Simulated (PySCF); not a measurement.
Isomers of C3H7N, one GFN2-xTB conformer each. Single-point energies are computed at PBE0/pcSseg-1 (PySCF, gas phase, no added dispersion term), electronic only.

```tsv
SMILES	GFN2-xTB relative energy (kcal/mol)
[H]/N=C\CC	0.0
C=CCN	11.9
```

Conformers: `[H]/[N:4]=[CH:3]\[CH2:2][CH3:1]` with C1–C2–C3–N4 131°; `[CH2:1]=[CH:2][CH2:3][NH2:4]` with C1–C2–C3–N4 -133°, C2–C3–N4–H -179° and 62°.

**Question.** What does PBE0/pcSseg-1 give for the same structures?

**Answer.** 
```csv
SMILES,PBE0/pcSseg-1 E (Eh),PBE0/pcSseg-1 (kcal/mol),GFN2-xTB (kcal/mol),point group
[H]/N=C\CC,-173.02955,0.0,0.0,C1
C=CCN,-173.01634,8.3,11.9,C1
```

Both levels put the same isomer lowest. As drawn, the lower has a C=N bond, which the higher lacks; the higher has a C=C bond outside aromatic rings, which the lower lacks.

**Question.** Which frontier levels, dipoles and rotational constants go with these structures?

**Answer.** 
| SMILES | HOMO (eV, PBE0/pcSseg-1) | LUMO (eV) | dipole (D) | A, B, C (MHz) |
| --- | --- | --- | --- | --- |
| [H]/N=C\CC | -7.23 | 0.14 | 2.51 | 25495, 4273, 4094 |
| C=CCN | -6.82 | 0.35 | 1.35 | 26690, 4277, 4098 |

**Question.** As an exercise, what shares would exp(−E/RT) give at 1000 K from these electronic energies alone (no entropy, no degeneracies)?

**Answer.** RT = 1.987 kcal/mol: [H]/N=C\CC 98.5 %, C=CCN 1.5 %.

Timing: of two timed runs behind this (PBE0/pcSseg-1 NMR shielding; inputs of 11 atoms), the shorter took 5.4 s of wall time and the longer 7.9 s, on one thread (processor not recorded).
